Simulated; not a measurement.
Isomers of C$_{2}$H$_{4}$OS, relaxed with PBE0-D4/def2-TZVP; electronic energies, one conformer each and not always the lowest. Functionals use def2-TZVPP; CBS adds triple-zeta CCSD(T) − MP2 to the MP2 limit of def2-TZVPP and def2-QZVPP.

**Question.** Order them by energy at frozen-core CCSD(T)/CBS, lowest first. (An estimate is asked.)
A. `CC(O)=S`
B. `C=C(O)S`
C. `SC1CO1`
D. `CSC=O`
E. `C1OCS1`
F. `COC=S`

**Answer.** A (0.0 kcal/mol), D (3.8 kcal/mol), B (17.1 kcal/mol), F (21.5 kcal/mol), E (33.4 kcal/mol), C (34.8 kcal/mol).

**Question.** How do MP2/CBS(def2), PBE-D4, B3LYP, B3LYP-D4 place them (kcal/mol, against `CC(O)=S`)? (Best estimate.)

**Answer.** Computed: 
| isomer | MP2/CBS(def2) | PBE-D4 | B3LYP | B3LYP-D4 |
| --- | --- | --- | --- | --- |
| `SC1CO1` | 35.1 | 34.1 | 36.2 | 36.3 |
| `C=C(O)S` | 18.3 | 18.0 | 17.6 | 17.4 |
| `C1OCS1` | 34.8 | 34.9 | 35.9 | 35.7 |
| `CSC=O` | 4.1 | 1.6 | 2.1 | 2.0 |
| `COC=S` | 22.8 | 21.0 | 19.5 | 20.1 |

B3LYP here is the variant with VWN-RPA as its local correlation; programs differ in this.

Wall times of runs on species here (8 atoms): PBE-D4/def2-TZVPP single point (6 runs), 1.6 to 2.7 s each; PBE0-D4/def2-TZVP vibrational analysis (6 runs), 35 s to 1.7 min each. They ran on 2 threads of various Arm Neoverse and Intel Xeon processors. The hosts were shared, and the program was a development build.
